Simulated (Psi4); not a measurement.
# CH6Si (SMILES [H][Si]([H])([H])C) at HSE06/def2-TZVP

What is the vertical ionisation energy of CH6Si at HSE06/def2-TZVP? 

The calculation is run with Psi4 1.11.

5 further runs of the same task are left out: 4 that didn't finish, 1 set aside as unsound or not needed.

**1. The system as given**

The species is CH6Si (8 atoms), meant as a singlet with charge 0. SMILES: `[H][Si]([H])([H])C`. The coordinates come from a GFN2-xTB relaxation.

Bond lengths: Si1–C2 1.895 Å, C2–H3 1.086 Å, C2–H4 1.087 Å, C2–H5 1.087 Å, Si1–H6 1.465 Å, Si1–H7 1.465 Å, Si1–H8 1.465 Å. Some angles: Si1–C2–H3 111.3°, Si1–C2–H4 111.3°, Si1–C2–H5 111.3°, C2–Si1–H6 109.6°, C2–Si1–H7 109.6°, C2–Si1–H8 109.6°, H3–C2–H4 107.5°, H3–C2–H5 107.6°, H4–C2–H5 107.6°, H6–Si1–H7 109.4°.

**2. The energy at HSE06/def2-TZVP**

The input, calc.py:

```python
import psi4

psi4.set_memory(1600000000)
psi4.set_num_threads(1)
psi4.core.set_output_file('ch6si.out', False)

geom = psi4.geometry("""
0 1
Si    -0.00366607     0.00574477    -1.72273103
C      0.00427078    -0.00651956     1.85909366
H     -1.90461717     0.08503768     2.60910707
H      1.04154145     1.59953978     2.60825669
H      0.88068796    -1.71080686     2.59595457
H      2.60253082    -0.04775338    -2.65644471
H     -1.26125991     2.29596055    -2.63873797
H     -1.35948787    -2.22120298    -2.65449829
units bohr
symmetry c1
""")

options = {'basis': 'def2-TZVP', 'puream': True, 'e_convergence': 1e-09, 'd_convergence': 1e-08, 'scf_type': 'pk', 'dft_radial_points': 99, 'dft_spherical_points': 590}
psi4.set_options(options)

energy_value, wavefunction = psi4.energy('hse06', return_wfn=True)
psi4.oeprop(wavefunction, 'LOWDIN_CHARGES', 'DIPOLE', 'MAYER_INDICES')
print('E =', round(energy_value, 9))
```

Run with:

```bash
$ python calc.py
```

ch6si.out:

```text
[...]
  Running in c1 symmetry.
[...]
  Nuclear repulsion =   62.765006592603754
[...]
  Multiplicity = 1
[...]
  Nalpha       = 13
  Nbeta        = 13
[...]
    Number of basis functions: 104
[...]
   @RKS iter   1:  -330.79421591651794   -2.47184e-01   7.29055e-03 ADIIS/DIIS
[...]
   @RKS iter  10:  -331.06796758358291    2.16005e-12   1.75798e-09 DIIS
[...]
    Orbital Energies [Eh]
    ---------------------
    Doubly Occupied:
       1A    -66.218747     2A    -10.192219     3A     -5.295202
       4A     -3.628461     5A     -3.628460     6A     -3.628110
       7A     -0.705405     8A     -0.521672     9A     -0.408508
      10A     -0.408352    11A     -0.332994    12A     -0.332970
      13A     -0.320372
[...]
  @RKS Final Energy:  -331.06796758358291
   => Energetics <=
    Nuclear Repulsion Energy =             62.7650065926037541
    One-Electron Energy =                -580.7263557717612912
    Two-Electron Energy =                 208.8072924484685871
    DFT Exchange-Correlation Energy =     -21.9139108528939630
    Empirical Dispersion Energy =           0.0000000000000000
    VV10 Nonlocal Energy =                  0.0000000000000000
    Total Energy =                       -331.0679675835829130
[...]
 Multipole Moments:
 ------------------------------------------------------------------------------------
     Multipole            Electronic (a.u.)      Nuclear  (a.u.)        Total (a.u.)
 ------------------------------------------------------------------------------------
 L = 1.  Multiply by 2.5417464519 to convert [e a0] to [Debye]
 Dipole X            :         -0.0023088            0.0030289            0.0007202
 Dipole Y            :          0.0040424           -0.0049554           -0.0009130
 Dipole Z            :         -1.3486639            1.6021305            0.2534665
 Magnitude           :                                                    0.2534692
[...]
```

Standard output:

```text
E = -331.067967584
```

Wall time 27 s (1 thread of AMD EPYC 9R45 (Zen 5), shared host); peak memory 0.82 GiB.

**3. The doublet cation: energy and forces at UHSE06/def2-TZVP**

The input, calc.dat:

```
memory 1.6 GB

molecule mol {
  1 2
  Si    -0.001940     0.003040    -0.911630
  C      0.002260    -0.003450     0.983790
  H     -1.007880     0.045000     1.380680
  H      0.551160     0.846440     1.380230
  H      0.466040    -0.905320     1.373720
  H      1.377200    -0.025270    -1.405730
  H     -0.667430     1.214970    -1.396360
  H     -0.719410    -1.175410    -1.404700
  symmetry c1
}

set basis def2-TZVP
set reference uks
set puream true
set e_convergence 1e-09
set d_convergence 1e-08
set scf_type pk
set dft_radial_points 99
set dft_spherical_points 590
set maxiter 200

gradient("hse06")
print_variables()
```

Run with:

```bash
$ psi4 -n 1 calc.dat calc.out
```

calc.out, shortened:

```text
[...]
  Running in c1 symmetry.
[...]
  Nuclear repulsion =   62.765006577323000
[...]
  Multiplicity = 2
[...]
  Nalpha       = 13
  Nbeta        = 12
[...]
    Number of basis functions: 104
[...]
   @UKS iter   1:  -330.37392432132879    1.73108e-01   7.01275e-03 ADIIS/DIIS
[...]
   @UKS iter  22:  -330.64756733016577   -2.85922e-11   5.85107e-09 DIIS
[...]
   @S^2 Observed:                7.543303115E-01
[...]
  @UKS Final Energy:  -330.64756733016577
   => Energetics <=
    Nuclear Repulsion Energy =             62.7650065773229997
    One-Electron Energy =                -573.4576751583484793
    Two-Electron Energy =                 201.7081775453277999
    DFT Exchange-Correlation Energy =     -21.6630762944680910
    Empirical Dispersion Energy =           0.0000000000000000
    VV10 Nonlocal Energy =                  0.0000000000000000
    Total Energy =                       -330.6475673301658276
[...]
 Multipole Moments:
 ------------------------------------------------------------------------------------
     Multipole            Electronic (a.u.)      Nuclear  (a.u.)        Total (a.u.)
 ------------------------------------------------------------------------------------
 L = 1.  Multiply by 2.5417464519 to convert [e a0] to [Debye]
 Dipole X            :         -0.0017028            0.0030289            0.0013261
 Dipole Y            :          0.0035179           -0.0049554           -0.0014375
 Dipole Z            :         -0.8285951            1.6021305            0.7735354
 Magnitude           :                                                    0.7735379
[...]
  -Total Gradient:
     Atom            X                  Y                   Z
    ------   -----------------  -----------------  -----------------
       1        0.000026420940    -0.000015796717     0.073228074147
       2       -0.000212550152     0.000044084867    -0.095954271134
       3        0.015848090137    -0.000753515092     0.018204348510
       4       -0.008439311083    -0.013250065449     0.018271758556
       5       -0.007225999234     0.013979149408     0.018413807907
       6       -0.012137809050     0.000343440425    -0.010677480523
       7        0.005850966060    -0.010769300093    -0.010807977322
       8        0.006290068331     0.010422060911    -0.010669663722
[...]
```

It took 86 s on 1 thread of AMD EPYC 9R45 (Zen 5), shared host; peak memory 0.82 GiB.

**4. What came out**

Level: HSE06/def2-TZVP.

| quantity | value |
| --- | --- |
| singlet CH6Si: total energy | -331.06797 Eh |
| singlet CH6Si: dipole moment | 0.64 D |
| singlet CH6Si: HOMO energy | -8.72 eV |
| singlet CH6Si: LUMO energy | 0.31 eV |
| singlet CH6Si: HOMO–LUMO gap | 9.03 eV |
| doublet cation: total energy | -330.64757 Eh |
| doublet cation: HOMO energy (highest over α and β) | -15.39 eV |
| doublet cation: LUMO energy (lowest over α and β) | -14.10 eV |
| doublet cation: ⟨S²⟩ | 0.754 |
| doublet cation: largest force on an atom | 4.934 eV/Å |
| vertical ionisation energy (to the doublet cation) | 11.440 eV |

What this shows: Removing an electron at fixed nuclei costs 11.44 eV (1104 kJ/mol). The negative HOMO energy of the first species, 8.72 eV, lies 2.72 eV below that difference.
